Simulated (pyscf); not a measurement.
Addition across a multiple bond or ene-type step: O=Cr(=O)=O (SMILES [O]=[Cr](=[O])=[O]) + H₃C–OH (SMILES CO) → H₃C–O–Cr(=O)(=O)–OH (SMILES C[O][Cr](=[O])(=[O])[OH])

Gas phase, singlet surface, charge 0. Bonds broken: O6–H10. Bonds formed: Cr2–O6, O4–H10. Structures and frequencies: ωB97X-D3(BJ)/def2-SVP in PySCF.

Transition state (Å):

```xyz
10

O     -0.6337    -0.4473     1.5711
Cr    -1.6555    -0.7883     0.4723
O     -1.9477    -2.2914     0.4240
O     -2.9244     0.2408     0.3435
C      0.0815     0.7436    -1.2874
O     -1.1721     0.0865    -1.1467
H      0.8879    -0.0038    -1.3419
H      0.0639     1.3198    -2.2253
H      0.2769     1.4225    -0.4406
H     -2.2058     0.5982    -0.5843
```

One imaginary mode, 1816i cm⁻¹; descent along it reached the two sides named, in the forms told below.

```tsv
bond	change	reactant side (Å)	saddle	product side
O6–H10	breaks	0.968	1.283	3.4
Cr2–O6	forms	1.987	1.903	1.716
O4–H10	forms	3.0	1.227	0.968
```

Electronic energies relative to the separated reactants (kJ/mol):

```json
[
 {"level": "ωB97X-D3(BJ)/def2-TZVP", "barrier": "-80.5", "reaction energy": "-267.0", "reverse barrier": "186.5"},
 {"level": "PBE/def2-TZVP", "barrier": "-87.5", "reaction energy": "-259.5", "reverse barrier": "172.0"},
 {"level": "r²SCAN/def2-TZVP", "barrier": "-100.3", "reaction energy": "-282.9", "reverse barrier": "182.6"},
 {"level": "B3LYP-D3(BJ)/def2-TZVP", "barrier": "-84.5", "reaction energy": "-270.6", "reverse barrier": "186.1"},
 {"level": "PBE0-D3(BJ)/def2-TZVP", "barrier": "-89.2", "reaction energy": "-271.2", "reverse barrier": "182.0"},
 {"level": "M06-2X/def2-TZVP", "barrier": "-90.4", "reaction energy": "-273.0", "reverse barrier": "182.5"},
 {"level": "ωB97M-D3(BJ)/def2-TZVP", "barrier": "-73.0", "reaction energy": "-257.2", "reverse barrier": "184.1"}
]
```

With ωB97M-D3(BJ)/def2-TZVP energies and thermal terms (ideal gas, 1 atm, RRHO with modes under 100 cm⁻¹ raised to 100, one conformer, R ln 2 for chiral ones without a mode under 150 cm⁻¹), in kJ/mol:

```json
[
 {"T (K)": "298", "ΔH‡": "-81.2", "ΔG‡": "-33.2", "ΔH": "-253.0", "ΔG": "-206.1"},
 {"T (K)": "600", "ΔH‡": "-79.1", "ΔG‡": "14.7", "ΔH": "-248.3", "ΔG": "-160.3"},
 {"T (K)": "900", "ΔH‡": "-75.8", "ΔG‡": "61.0", "ΔH": "-243.0", "ΔG": "-117.5"},
 {"T (K)": "1200", "ΔH‡": "-72.3", "ΔG‡": "106.1", "ΔH": "-237.9", "ΔG": "-76.4"}
]
```

On the reactant side the descent ends in an adduct with a Cr–O contact, 196.7 kJ/mol under the separated species and 116.2 kJ/mol under the saddle at ωB97X-D3(BJ)/def2-TZVP. At ωB97X-D3(BJ), PBE, r²SCAN, B3LYP-D3(BJ), PBE0-D3(BJ), M06-2X, ωB97M-D3(BJ) the saddle lies under the separated reactants, which points to a path from their complex (located at ωB97X-D3(BJ) alone). What is counted as formed (Cr–O) is already present as a longer contact in the reactant adduct; forming that adduct is a step of its own. One saddle was located; it need not be the lowest between these sides.
